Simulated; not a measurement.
## Worked example: the enthalpy of C4H9Cl + C2H7N → C4H11N + C2H5Cl

Species: C4H9Cl (1-chloro-2-methylpropane) `CC(C)CCl`, singlet; C2H7N `CCN`, singlet; C4H11N (isobutylamine) `CC(C)CN`, singlet; C2H5Cl (chloroethane) `CCCl`, singlet. The partners trade Cl for NH2; both sit on C, so the bond types are kept.

Shapes, held fixed at every level: PBE0-D4/def2-TZVP. Flexible molecules stand in one conformer, not always the lowest. Programs: an electronic-structure code. The zero-point and thermal terms to 298 K, harmonic and unscaled (PBE0-D4/def2-TZVP), stand in the table.

At CCSD(T)/CBS estimate; 1 Eh = 2625.50 kJ/mol:

| species | energy (Eh) | H(298 K) − E (kJ/mol) | tabulated ΔfH (kJ/mol) |
| --- | --- | --- | --- |
| C4H9Cl | -617.421328 | 343.4 | -159.3 |
| C2H7N | -135.016517 | 257.8 | -47.5 |
| C4H11N | -213.540719 | 413.1 | -98.7 |
| C2H5Cl | -538.896553 | 188.1 | -111.2 |

Question: Work out the reaction enthalpy at 298 K from the calculation and from the table of heats.

Answer: 
1. Electronic: (-213.540719) + (-538.896553) − [(-617.421328) + (-135.016517)] = 0.000573 Eh = +1.5 kJ/mol.
2. Zero-point and thermal: (413.1) + (188.1) − [(343.4) + (257.8)] = 0.0 kJ/mol.
3. Computed ΔH = +1.5 kJ/mol.
4. From the heats of formation (Active Thermochemical Tables, CRC Handbook of Chemistry and Physics): (-98.7) + (-111.2) − [(-159.3) + (-47.5)] = -3.1 kJ/mol.
5. Computed less tabulated: +4.6 kJ/mol. Tabulated heats carry uncertainties of their own.

The CBS estimate extrapolates MP2 from def2-TZVPP and def2-QZVPP and adds CCSD(T) − MP2 in the triple-zeta set, cores frozen.

Time and hardware: 4 of the runs behind this (PBE0-D4/def2-TZVP vibrational analysis; inputs of 8 to 16 atoms) took 47 s to 5 min of wall time each, on 2 to 4 threads of Arm Neoverse V1 or Intel Xeon at 2.7 GHz (where recorded). Launch command of the longest: `dft run in.yaml --threads 4 --pin off --events-out ev --progress --plain --max-ram 10444MiB`. Some hosts were shared, so the times are rough. The program was a development build.
